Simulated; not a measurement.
# SiN (quartet): trial inputs and their diagnosis

2 inputs are run for SiN (quartet) as typed; the log has to tell whether the result can be used and what must change.

The runs use an electronic-structure code, Gaussian basis; the settings change from run to run.

12 further runs of the same task are left out: 5 that didn't finish, 7 set aside as unsound or not needed.

### 1 What is computed

The geometry is a PBE0/def2-TZVP stationary point (not a proven minimum) of the parent state, kept for this charge and spin.

2 atoms, charge 0, spin multiplicity 4.

Atoms are counted from 1 here; the program's logs count them from 0.

Bond lengths: Si1–N2 1.564 Å.

### 2 Input 1

The input, in.yaml:

```yaml
crystal:
  periodic: [false, false, false]
  atoms:
    - {symbol: Si, position_ang: [0.000000, 0.000000, 0.000000]}
    - {symbol: N, position_ang: [0.000000, 0.000000, 1.563809]}
basis:
  gaussian: {orbitals: 6-31G}
magnetization: {spin_polarized: false, initial_magnetization: 3}
correlation: {method: sc_nevpt2, electrons: outside_noble_gas, active_space: {window: {electrons: 5, orbitals: 5}, places: [1, 2]}}
```

The run is started by

```bash
> dft run in.yaml --threads 1 --pin off --events-out ev --progress --plain --max-ram 2393MiB
```

What it wrote:

```text
Error: invalid value for `correlation.active_space`: name one of window, places and ras
```

It took 0.03 s on 1 thread of Arm Neoverse V1, shared host.

What is wrong: The run was refused. The active space is defined twice. Fix: keep one definition.

### 3 Input 2

The input, in.yaml:

```yaml
crystal:
  periodic: [false, false, false]
  atoms:
    - {symbol: Si, position_ang: [0.000000, 0.000000, 0.000000]}
    - {symbol: N, position_ang: [0.000000, 0.000000, 1.563809]}
basis:
  gaussian: {orbitals: cc-pVTZ}
magnetization: {spin_polarized: true, initial_magnetization: 4}
correlation: {method: ccsd, electrons: valence}
```

Same command.

What it wrote:

```text
Error: a molecule whose nuclei and cores have a total charge of 21 cannot have a net charge of 0 together with 4 unpaired electrons
```

Run time: 0.03 s. Hardware: 1 thread of Arm Neoverse V1, shared host.

What is wrong: The run was refused. The number of unpaired electrons doesn't fit the electron count. Fix: make charge and initial_magnetization agree.

### 4 How the runs ended

```tsv
input	level	ended	cause	time
1	NEVPT2(5,5)/6-31G	refused	the active space is defined twice	0.03 s
2	CCSD on UHF/cc-pVTZ	refused	the number of unpaired electrons doesn't fit the electron count	0.03 s
```

2 refused.
